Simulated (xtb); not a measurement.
CH$_{4}$S, triplet, at the geometry of the source list (a higher spin typed on purpose: for a closed-shell molecule this is an excited state).

Input for xtb:
```
$ xtb mol.xyz --gfn 0 --uhf 2 --json

# file mol.xyz
6

C     -0.50390000    -0.01360000     0.01140000
S      1.12520000     0.78930000    -0.10180000
H     -0.59580000    -0.52580000     0.96380000
H     -1.23950000     0.78140000    -0.05410000
H     -0.63110000    -0.70500000    -0.81550000
H      1.84520000    -0.32630000    -0.00380000
```

Problem. What does this run give for the total energy, partial charges in atom order?

Solution. 
```
Item                                                                           Result
-----------------------------  ------------------------------------------------------
total energy                                                               -7.4179 Eh
partial charges in atom order  C1 -0.38, S2 -0.06, H3 0.13, H4 0.13, H5 0.13, H6 0.06
```
